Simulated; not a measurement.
Input file for the program: R-PBE0/def2-TZVPP on C2H6O (SMILES CCO), a point of a torsion scan.

Input:
```yaml
crystal:
  periodic: [false, false, false]
  atoms:
    - {symbol: C, position_ang: [-0.94479156, 0.27607258, 0.05197700]}
    - {symbol: C, position_ang: [0.41618538, -0.36114390, -0.20914041]}
    - {symbol: O, position_ang: [1.45882812, 0.49290460, 0.23037184]}
    - {symbol: H, position_ang: [-1.73432134, -0.35548683, -0.34581979]}
    - {symbol: H, position_ang: [-0.98837460, 1.24932282, -0.42834366]}
    - {symbol: H, position_ang: [-1.10049991, 0.41122194, 1.11977041]}
    - {symbol: H, position_ang: [0.47161335, -1.33744088, 0.28291915]}
    - {symbol: H, position_ang: [0.54529194, -0.51606728, -1.28828014]}
    - {symbol: H, position_ang: [1.98449061, 0.05512019, 0.90312569]}
basis:
  gaussian:
    orbitals: def2-TZVPP
hamiltonian:
  xc: {name: PBE0}
scf: {lower_state_search: off}
```

Give the final energy of this run.

-154.9221 hartree.
